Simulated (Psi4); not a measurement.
**C3H7N (cyclopropylamine) at HF/3-21G**

Aim: the energy change on altering one bond length of C3H7N (cyclopropylamine) at HF/3-21G, from 2 runs. 

Program for the calculation: Psi4 1.11.

5 further runs of the same task are left out: 4 that didn't finish, 1 set aside as unsound or not needed.

## Step 1: Starting point

C3H7N has 11 atoms, charge 0, and is taken as a singlet. SMILES: `NC1CC1`. The coordinates come from a PBE0-D4/def2-TZVP relaxation. This is one conformer, not always the lowest.

Bond lengths: N1–C2 1.432 Å, C2–C3 1.495 Å, C2–C4 1.495 Å, C3–C4 1.500 Å, N1–H5 1.012 Å, N1–H6 1.012 Å, C2–H7 1.090 Å, C3–H8 1.083 Å, C3–H9 1.083 Å, C4–H10 1.083 Å, C4–H11 1.083 Å. Some angles: N1–C2–C3 116.9°, N1–C2–C4 116.9°, C3–C2–C4 60.2°, C2–C3–C4 59.9°, C2–C4–C3 59.9°, N1–C2–H7 118.3°, C3–C2–H7 115.8°, C4–C2–H7 115.8°, C2–N1–H5 111.1°, C2–N1–H6 111.1°.

## Step 2: A single-point energy at HF/3-21G

input.dat

```
memory 2.2 GB

molecule geom {
  0 1
  N     -1.141310     0.922600    -0.439310
  C      0.163770     0.489760    -0.037670
  C      0.230400    -0.635790     0.944540
  C      0.595180    -0.868230    -0.491310
  H     -1.116440     1.351080    -1.356220
  H     -1.514170     1.604590     0.209390
  H      0.954840     1.235920     0.042510
  H      1.020850    -0.627310     1.684370
  H     -0.717670    -1.033510     1.283450
  H      1.637360    -1.020160    -0.742340
  H     -0.112810    -1.418930    -1.097410
  units angstrom
  symmetry c1
}

set basis 3-21G
set puream true
set e_convergence 1e-09
set d_convergence 1e-08
set scf_type pk

energy_value, wavefunction = energy("hf", return_wfn=True)
```

The run is started by

```sh
$ psi4 -n 1 input.dat output.dat
```

output.dat:

```text
[...]
  Running in c1 symmetry.
[...]
  Nuclear repulsion =  125.756685604210631
[...]
  Multiplicity = 1
[...]
  Nalpha       = 16
  Nbeta        = 16
[...]
    Number of basis functions: 50
[...]
   @RHF iter   1:  -171.04443741528408   -3.55543e-01   6.99638e-03 ADIIS/DIIS
[...]
   @RHF iter  10:  -171.11480944976890   -7.38964e-12   9.19996e-09 DIIS
[...]
    Orbital Energies [Eh]
    ---------------------
    Doubly Occupied:
       1A    -15.453337     2A    -11.196307     3A    -11.160111
       4A    -11.159819     5A     -1.204306     6A     -1.093283
       7A     -0.817319     8A     -0.787191     9A     -0.686043
      10A     -0.636924    11A     -0.619718    12A     -0.542737
      13A     -0.504907    14A     -0.441783    15A     -0.409129
      16A     -0.369440
[...]
  @RHF Final Energy:  -171.11480944976890
   => Energetics <=
    Nuclear Repulsion Energy =            125.7566856042106309
    One-Electron Energy =                -479.5782822015036118
    Two-Electron Energy =                 182.7067871475240679
    Total Energy =                       -171.1148094497688987
[...]
 Multipole Moments:
 ------------------------------------------------------------------------------------
     Multipole            Electronic (a.u.)      Nuclear  (a.u.)        Total (a.u.)
 ------------------------------------------------------------------------------------
 L = 1.  Multiply by 2.5417464519 to convert [e a0] to [Debye]
 Dipole X            :         -0.3207555            0.6006128            0.2798573
 Dipole Y            :          0.5415514           -0.0133581            0.5281933
 Dipole Z            :         -0.1691472            0.1547144           -0.0144328
 Magnitude           :                                                    0.5979269
[...]
```

It took 2 s on 1 thread of AMD EPYC 7B13 (Zen 3), shared host; peak memory 0.18 GiB.

## Step 3: The distorted shape: energy and forces at HF/3-21G

run_ase.py

```python
import numpy as np
from ase.calculators.psi4 import Psi4
from ase import Atoms

atoms = Atoms(['N', 'C', 'C', 'C', 'H', 'H', 'H', 'H', 'H', 'H', 'H'], positions=[
    [-1.259998, 0.810650, -0.451340],
    [0.045082, 0.377810, -0.049700],
    [0.111712, -0.747740, 0.932510],
    [0.476492, -0.980180, -0.503340],
    [-1.235128, 1.239130, -1.368250],
    [-1.632858, 1.492640, 0.197360],
    [0.954840, 1.235920, 0.042510],
    [0.902162, -0.739260, 1.672340],
    [-0.836358, -1.145460, 1.271420],
    [1.518672, -1.132110, -0.754370],
    [-0.231498, -1.530880, -1.109440],
])
calc = Psi4(atoms=atoms, method='hf', basis='3-21G', memory='2200MB', num_threads=1, charge=0, multiplicity=1, label='calc', reference='rhf')
calc.psi4.set_options({'puream': True, 'e_convergence': 1e-09, 'd_convergence': 1e-08, 'scf_type': 'pk'})
atoms.calc = calc

forces = atoms.get_forces()
print(f'energy: {atoms.get_potential_energy():.6f} eV')
print('forces / eV A^-1')
print(np.round(forces, 5))
```

The run is started by

```sh
$ python run_ase.py
```

calc.dat:

```text
[...]
  Running in c1 symmetry.
[...]
  Nuclear repulsion =  125.069417887329024
[...]
  Multiplicity = 1
[...]
  Nalpha       = 16
  Nbeta        = 16
[...]
    Number of basis functions: 50
[...]
   @RHF iter   1:  -171.02773571486890   -4.36707e-01   7.04895e-03 DIIS/ADIIS
[...]
   @RHF iter  11:  -171.10014758967105   -5.68434e-14   2.64056e-09 DIIS
[...]
    Orbital Energies [Eh]
    ---------------------
    Doubly Occupied:
       1A    -15.457809     2A    -11.214641     3A    -11.162435
       4A    -11.162139     5A     -1.205200     6A     -1.095521
       7A     -0.819050     8A     -0.771488     9A     -0.676846
      10A     -0.639772    11A     -0.616934    12A     -0.529885
      13A     -0.506355    14A     -0.443336    15A     -0.411279
      16A     -0.365242
[...]
  @RHF Final Energy:  -171.10014758967105
   => Energetics <=
    Nuclear Repulsion Energy =            125.0694178873290241
    One-Electron Energy =                -478.1832715240058178
    Two-Electron Energy =                 182.0137060470057691
    Total Energy =                       -171.1001475896710531
[...]
 Multipole Moments:
 ------------------------------------------------------------------------------------
     Multipole            Electronic (a.u.)      Nuclear  (a.u.)        Total (a.u.)
 ------------------------------------------------------------------------------------
 L = 1.  Multiply by 2.5417464519 to convert [e a0] to [Debye]
 Dipole X            :         -0.4802765            0.6981280            0.2178515
 Dipole Y            :          0.3872233            0.0786211            0.4658444
 Dipole Z            :         -0.1846905            0.1645984           -0.0200921
 Magnitude           :                                                    0.5146591
[...]
  -Total Gradient:
     Atom            X                  Y                   Z
    ------   -----------------  -----------------  -----------------
       1        0.001140211977    -0.017868175648     0.003177862522
       2       -0.057039630823    -0.050754918446    -0.006272180075
       3        0.002247546873     0.004634670045    -0.019876366721
       4       -0.006930231725     0.010482110027     0.016240141709
       5        0.002833969069     0.005800500302    -0.000980748710
       6        0.002479425873     0.006029373060     0.000418449724
       7        0.053872713053     0.051424768862     0.005361423216
       8        0.005732613188     0.000312047108     0.005794017888
       9       -0.007024379853    -0.003918655676     0.003000010110
      10        0.007778640039    -0.000991279315    -0.002252854980
      11       -0.005090877672    -0.005150440319    -0.004609754682
[...]
```

Standard output:

```text
energy: -4655.872165 eV
forces / eV A^-1
[[-0.05863  0.91882 -0.16341]
 [ 2.9331   2.60992  0.32253]
 [-0.11557 -0.23832  1.02208]
 [ 0.35637 -0.53901 -0.8351 ]
 [-0.14573 -0.29827  0.05043]
 [-0.1275  -0.31004 -0.02152]
 [-2.77025 -2.64437 -0.2757 ]
 [-0.29478 -0.01605 -0.29794]
 [ 0.36121  0.20151 -0.15427]
 [-0.39999  0.05097  0.11585]
 [ 0.26178  0.26485  0.23704]]
```

Wall time 2.3 s (1 thread of AMD EPYC 7B13 (Zen 3), shared host); peak memory 0.19 GiB.

## Step 4: What came out

Level: HF/3-21G.

```
                                                         quantity          value
                                        first shape: total energy  -171.11481 Eh
                                       first shape: dipole moment         1.52 D
                                         first shape: HOMO energy      -10.05 eV
                                         first shape: LUMO energy        7.29 eV
                                       first shape: HOMO–LUMO gap       17.35 eV
                                    distorted shape: total energy  -171.10015 Eh
                                   distorted shape: dipole moment         1.31 D
                                     distorted shape: HOMO energy       -9.94 eV
                                     distorted shape: LUMO energy        6.82 eV
                                   distorted shape: HOMO–LUMO gap       16.76 eV
                        distorted shape: largest force on an atom     3.939 eV/Å
energy change with the C2–H7 bond stretched from 1.090 to 1.254 Å       0.399 eV
```

With the C2–H7 bond stretched from 1.090 to 1.254 Å the energy rises by 0.40 eV (38.5 kJ/mol). The first shape isn't relaxed at this level, so the change isn't measured from a minimum.
